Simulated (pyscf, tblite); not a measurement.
## Routes from H₃C–CH₂–OH₂⁺ (SMILES CC[OH2+])

Candidate steps break at most two bonds and form at most two. Each was searched with GFN2-xTB (tblite) first. Optimised with ωB97X-D3(BJ)/def2-SVP in PySCF. MP2 and CC: frozen core, UHF for open shells. ΔMP2 is the change of the MP2 total energy from the triple- to the quadruple-zeta basis. Energies: CCSD(T)/def2-TZVPP + ΔMP2(QZVPP), kcal/mol, from the reactant's lowest minimum found, singlet surface; ΔG‡ with ideal gas, 1 atm, RRHO with modes under 100 cm⁻¹ raised to 100, one conformer, R ln 2 for chiral ones without a mode under 150 cm⁻¹.

```tsv
products	type	ΔE‡	ΔE	ΔG‡ 298 K	ΔG‡ 900 K	ν‡ (cm⁻¹)
H₃O⁺ + H₂C=CH₂	elimination	25.4	+34.6	–	–	437i
CH₄ + H₂C=OH⁺	elimination	53.8	+30.5	49.3	48.6	183i
```

A dash marks a saddle under its separated products, where this table gives no free-energy barrier. Row 1: On the reactant side the descent ends in a point that may be a rotor saddle (no frequency run), 4.4 kcal/mol over the lowest minimum found and 20.9 kcal/mol under the saddle at ωB97X-D3(BJ)/def2-TZVP. On the product side the descent ends in a bound adduct, 22.3 kcal/mol under the separated species and 8.0 kcal/mol under the saddle at ωB97X-D3(BJ)/def2-TZVP. Row 2: On the product side the descent ends in a complex, 5.1 kcal/mol under the separated species and 26.3 kcal/mol under the saddle at ωB97X-D3(BJ)/def2-TZVP. 

Candidates for which no direct saddle was found, with how the search ended (this doesn't prove that none exists):
- H₂C⁺–CH₃ + H₂O: no maximum along the driven path

Apart from the C–O fission to H₂C⁺–CH₃ + H₂O, plain bond fissions are not listed, nor are candidates not yet searched, and one of them may be faster. Each barrier is that of the saddle found; lower ones may exist. The CCSD(T) − MP2 part came from the unnamed code, without density fitting, on the same reference.
